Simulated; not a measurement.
Basis-set extrapolation for C$_{2}$H$_{3}$FO$_{2}$, SMILES `OC(O)=CF` (PBE0-D4/def2-TZVP geometry, frozen core). Multiplicity 1, RHF reference.

```tsv
	def2-TZVPP	def2-QZVPP
HF	-326.750731	-326.765637
MP2 correlation	-1.035968	-1.120378
CCSD(T) correlation	-1.090252	not run
```

Energies in hartree. Use E(X) = E(∞) + A·exp(−7.88·√X) for Hartree–Fock and E(X) = E(∞) + B·X^(−2.97) for correlation, with X = 3 and 4, and add CCSD(T) minus MP2 of the smaller set to the MP2 limit.

Question: What is the CCSD(T) energy at the basis-set limit?

Answer: HF limit: -326.765637 + (-0.014906) × 0.13774 = -326.76769. MP2 limit: -1.120378 + (-0.084410) × 0.74074 = -1.18290. Higher-order term: -1.090252 − (-1.035968) = -0.05428. Total: -328.00487 hartree, 4.46 eV below CCSD(T)/def2-TZVPP.

Wall-clock times of runs on this molecule (8 atoms): PBE0-D4/def2-TZVPP single point, 1.6 s; PBE0-D4/def2-TZVP vibrational analysis, 64 s. They ran on 2 threads of Intel Xeon Platinum 8581C. The hosts were shared with other jobs. The program was a development build.
